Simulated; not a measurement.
fcc Sr was calculated with PBE (plane waves, PAW).

A relaxed, unreconstructed slab of the (100) face has 4 atoms, two equal faces of 18.229 Å² each and an energy of -14176.1005 eV. A bulk cell of 2 atoms with the same orientation and in-plane k mesh has -7088.4433 eV. Energies are extrapolated to zero smearing.

Run with plane-wave cutoff 500 eV, 14×14×1 k mesh (along the axes of the cell as run), Fermi–Dirac smearing 0.1 eV, scalar-relativistic PAW data made under PBE.

Worked out: γ = (E_slab − N E_bulk per atom)/2A = [-14176.1005 − 4 × (-7088.4433/2)]/(2 × 18.229) = 0.0216 eV/Å². With 16.022 J/m² per eV/Å² this is 0.35 J/m², or 0.39 eV per surface cell and face.
